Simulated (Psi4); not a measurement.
# C2HNS (SMILES N#CC=S) at PBE/cc-pCVQZ (density fitting, sweep point 7)

What is the vertical ionisation energy of C2HNS at PBE/cc-pCVQZ (density fitting, sweep point 7)? 

The results are computed with Psi4 1.11.

### 1 Starting point

C2HNS: 5 atoms, total charge 0, spin state singlet. SMILES: `N#CC=S`. Geometry: relaxed at GFN2-xTB.

Bond lengths: N1–C2 1.148 Å, C2–C3 1.402 Å, C3–S4 1.624 Å, C3–H5 1.087 Å. Angles: N1–C2–C3 178.8°, C2–C3–S4 122.3°, C2–C3–H5 116.6°, S4–C3–H5 121.2°.

### 2 A single-point energy at PBE/cc-pCVQZ (density fitting, sweep point 7)

Contents of input.in:

```
memory 1.6 GB

molecule molecule1 {
  N     -1.99056191    -0.17831456     3.27661502
  C     -0.83992657    -0.18445617     1.43704223
  C      0.55930224    -0.13555005    -0.81127832
  S      0.73279800     2.36639064    -2.58087456
  H      1.53840714    -1.86808876    -1.32150438
  units bohr
  symmetry c1
}

set reference rks
set puream true
set scf_type df
set dft_radial_points 99
set dft_spherical_points 590

e, wfn = energy("pbe/cc-pCVQZ", return_wfn=True)
```

The run is started by

```
$ psi4 -i input.in -o input.out -n 1
```

input.out (excerpt; [...] marks lines left out):

```text
[...]
  Running in c1 symmetry.
[...]
  Nuclear repulsion =  117.364669795645924
[...]
  Multiplicity = 1
[...]
  Nalpha       = 18
  Nbeta        = 18
[...]
    Number of basis functions: 391
[...]
   @DF-RKS iter   1:  -528.95760160886834    3.70797e-02   2.58993e-03 DIIS/ADIIS
[...]
   @DF-RKS iter  10:  -529.45917299098937   -4.53551e-07   2.82472e-07 DIIS
[...]
    Orbital Energies [Eh]
    ---------------------
    Doubly Occupied:
       1A    -88.077781     2A    -14.016530     3A    -10.004537
       4A     -9.949913     5A     -7.707744     6A     -5.729792
       7A     -5.727199     8A     -5.717762     9A     -0.865671
      10A     -0.780502    11A     -0.631363    12A     -0.499266
      13A     -0.409966    14A     -0.382764    15A     -0.343736
      16A     -0.328457    17A     -0.305115    18A     -0.234503
[...]
  @DF-RKS Final Energy:  -529.45917299098937
   => Energetics <=
    Nuclear Repulsion Energy =            117.3646697956459235
    One-Electron Energy =                -959.3685735776648471
    Two-Electron Energy =                 355.9424730785660813
    DFT Exchange-Correlation Energy =     -43.3977422875364951
    Empirical Dispersion Energy =           0.0000000000000000
    VV10 Nonlocal Energy =                  0.0000000000000000
    Total Energy =                       -529.4591729909893729
[...]
 Multipole Moments:
 ------------------------------------------------------------------------------------
     Multipole            Electronic (a.u.)      Nuclear  (a.u.)        Total (a.u.)
 ------------------------------------------------------------------------------------
 L = 1.  Multiply by 2.5417464519 to convert [e a0] to [Debye]
 Dipole X            :         -0.2459953            0.8213372            0.5753419
 Dipole Y            :          1.0202194           -1.3765401           -0.3563207
 Dipole Z            :         -0.2254124           -0.4784753           -0.7038877
 Magnitude           :                                                    0.9764428
[...]
```

It took 38 s on 1 thread of Intel Xeon Platinum 8488C (Sapphire Rapids), shared host; peak memory 1.3 GiB.

### 3 The doublet cation at the same level

Contents of job.in:

```
memory 1600 mb

molecule {
  1 2
  N     -1.99056191    -0.17831456     3.27661502
  C     -0.83992657    -0.18445617     1.43704223
  C      0.55930224    -0.13555005    -0.81127832
  S      0.73279800     2.36639064    -2.58087456
  H      1.53840714    -1.86808876    -1.32150438
  units au
  symmetry c1
}

set {
  reference            uks
  puream               true
  scf_type             df
  dft_radial_points    99
  dft_spherical_points 590
  maxiter              150
}

E, wfn = energy("pbe/cc-pCVQZ", return_wfn=True)
```

The run is started by

```
$ psi4 job.in job.out -n 1
```

job.out (excerpt; [...] marks lines left out):

```text
[...]
  Running in c1 symmetry.
[...]
  Nuclear repulsion =  117.364669795645924
[...]
  Multiplicity = 2
[...]
  Nalpha       = 18
  Nbeta        = 17
[...]
    Number of basis functions: 391
[...]
   @DF-UKS iter   1:  -528.50009914644056    4.94582e-01   2.63210e-03 DIIS/ADIIS
[...]
   @DF-UKS iter  12:  -529.09674669802098   -3.99374e-07   7.85538e-07 DIIS
[...]
   @S^2 Observed:                7.604573631E-01
[...]
    Orbital Energies [Eh]
    ---------------------
    Alpha Occupied:
       1A    -88.412917     2A    -14.250067     3A    -10.267551
       4A    -10.177990     5A     -8.037822     6A     -6.062364
       7A     -6.053805     8A     -6.053458     9A     -1.095509
      10A     -1.057943    11A     -0.902730    12A     -0.757418
      13A     -0.689016    14A     -0.625373    15A     -0.564942
      16A     -0.552963    17A     -0.550407    18A     -0.546870
    Alpha Virtual:
      19A     -0.429402    20A     -0.271323    21A     -0.237451
      22A     -0.206380    23A     -0.151385    24A     -0.144225
      25A     -0.101878    26A     -0.098732    27A     -0.080306
[...]
  @DF-UKS Final Energy:  -529.09674669802098
   => Energetics <=
    Nuclear Repulsion Energy =            117.3646697956459235
    One-Electron Energy =                -949.6247839160782860
    Two-Electron Energy =                 346.2475730636843991
    DFT Exchange-Correlation Energy =     -43.0842056412730514
    Empirical Dispersion Energy =           0.0000000000000000
    VV10 Nonlocal Energy =                  0.0000000000000000
    Total Energy =                       -529.0967466980209792
[...]
 Multipole Moments:
 ------------------------------------------------------------------------------------
     Multipole            Electronic (a.u.)      Nuclear  (a.u.)        Total (a.u.)
 ------------------------------------------------------------------------------------
 L = 1.  Multiply by 2.5417464519 to convert [e a0] to [Debye]
 Dipole X            :          0.0616611            0.8213372            0.8829983
 Dipole Y            :          1.3261445           -1.3765401           -0.0503956
 Dipole Z            :         -0.8967995           -0.4784753           -1.3752748
 Magnitude           :                                                    1.6351167
[...]
```

It took 70 s on 1 thread of Intel Xeon Platinum 8488C (Sapphire Rapids), shared host; peak memory 1.3 GiB.

### 4 Results

At PBE/cc-pCVQZ (density fitting, sweep point 7):

| quantity | value |
| --- | --- |
| singlet C2HNS: total energy | -529.45917 Eh |
| singlet C2HNS: dipole moment | 2.48 D |
| singlet C2HNS: HOMO energy | -6.38 eV |
| singlet C2HNS: LUMO energy | -4.83 eV |
| singlet C2HNS: HOMO–LUMO gap | 1.55 eV |
| doublet cation: total energy | -529.09675 Eh |
| doublet cation: HOMO energy (highest over α and β) | -14.88 eV |
| doublet cation: LUMO energy (lowest over α and β) | -13.25 eV |
| doublet cation: ⟨S²⟩ | 0.760 |
| vertical ionisation energy (to the doublet cation) | 9.862 eV |

Removing an electron at fixed nuclei costs 9.86 eV (952 kJ/mol). The negative HOMO energy of the first species, 6.38 eV, lies 3.48 eV below that difference.
